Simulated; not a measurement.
Results of PBEsol (plane waves, PAW) for hcp Ti.

Numerical settings: plane-wave cutoff 520 eV, 16×16×10 k mesh (along the axes of the cell as run), Fermi–Dirac smearing 0.1 eV, perturbation theory, force constants from a 4×4×2 q mesh, no spin polarisation, scalar-relativistic PAW data made under PBE.

Quasi-harmonic results against temperature at zero pressure (zero-point motion included, B isothermal):

```tsv
T (K)	a (Å)	c (Å)	α along a (10⁻⁶/K)	α along c (10⁻⁶/K)	B (GPa)	C_P (J/K per mol of atoms)
0	2.9038	4.5956	0.00	0.00	118.0	0.00
100	2.9049	4.5943	7.92	-2.82	117.4	14.96
200	2.9076	4.5939	10.23	0.59	116.0	22.09
300	2.9107	4.5945	11.12	1.50	114.4	24.27
400	2.9140	4.5952	11.80	1.63	112.8	25.37
600	2.9213	4.5965	13.21	0.99	109.4	26.75
800	2.9296	4.5967	14.99	-0.53	106.0	27.89
```

The crystal is taken as a harmonic solid at every temperature: melting, phase changes and anharmonicity beyond the change of volume are not seen. The heat capacity includes the electrons' thermal excitation, which helps carry it above the harmonic limit of 3R at high temperature. The fit's uncertainty in α grows with temperature: at 600 K it is nearly as large as the value along c, and at 800 K it is well above it, so the negative sign there is not resolved.

The program is an electronic-structure code.
